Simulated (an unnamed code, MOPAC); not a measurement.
Reaction (SMILES): C=C(C)C [2-methylprop-1-ene] -> [C](=C)C + [CH3] (CH3) (the C-C bond breaks)

Wanted: bond dissociation energy (enthalpy at 298 K), in kcal/mol. Conventions: six Cartesian d functions in 6-31G* and its kin unless marked 5d; non-relativistic; UHF or UKS for open shells; spin-orbit terms left out; dispersion terms only where a functional's name holds one; frozen cores in correlated levels. Ab initio and DFT rows: single points at B3LYP-D3(BJ) geometries (unnamed code), with unscaled harmonic terms from B3LYP/6-31G* at its own minima. Semi-empirical rows: MOPAC heats of formation at their own minima for 298 K. A UHF reference is markedly spin-contaminated in at least one set, which strains HF and MP2.

```
species      coefficient  E at MP2/6-31G* (unnamed code), Eh  E at PBE0/def2-TZVPD (unnamed code), Eh  H(298 K) - E, kcal/mol  heat of formation at PM6 (MOPAC), kcal/mol
-----------  -----------  ----------------------------  ---------------------------------  ----------------------  ------------------------------------------
C=C(C)C               -1                    -156.62715                         -157.08077                   72.00                                       -5.05
C=[C]C                +1                    -116.77939                         -117.12078                   44.59                                       42.22
[CH3] (CH3)           +1                     -39.66875                          -39.79919                   21.26                                       28.08
```

 1 Eh = 627.5095 kcal/mol.

**Question.** Work the quantity out at each level.

**Answer.** 
- MP2/6-31G*: the sum of coefficient times E is 0.17901 Eh, or 112.33 kcal/mol; the thermal terms add -6.15. Result: 106.2 kcal/mol.
- PBE0/def2-TZVPD: the sum of coefficient times E is 0.16080 Eh, or 100.90 kcal/mol; the thermal terms add -6.15. Result: 94.8 kcal/mol.
- PM6: the sum of coefficient times heat of formation is 75.35 kcal/mol; it needs no thermal term.
